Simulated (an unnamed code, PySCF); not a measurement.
Species: difluoroborane, sum formula BHF2 (charge 0, singlet). SMILES: FBF
Geometry: optimised at B3LYP-D3(BJ)/def2-TZVP (unnamed code).

Wanted: atomisation energy (electronic, to ground-state atoms), in kJ/mol. Correlated levels leave the core frozen unless marked. UHF or UKS for open shells. No spin-orbit coupling. Non-relativistic. The coupled-cluster limit lacks core correlation, which all-electron functionals hold. Basis-set limits of correlation are two-point, X^-3; Hartree-Fock from the larger set.

```
level                                 program  atomisation energy (kJ/mol)
------------------------------------  -------  ---------------------------
M06-L/def2-TZVPD                        PySCF                          ___
PBE0/def2-SVP                         unnamed                       1728.9
PBE0/def2-QZVPP                       unnamed                       1705.2
CCSD/6-31G*                           unnamed                          ___
CCSD(T)/CBS(aug-cc-pVTZ,aug-cc-pVQZ)  unnamed                       1716.9
```

Complete the blanks.


- M06-L/def2-TZVPD, atomisation energy (kJ/mol): 1701.4
- CCSD/6-31G*, atomisation energy (kJ/mol): 1614.8
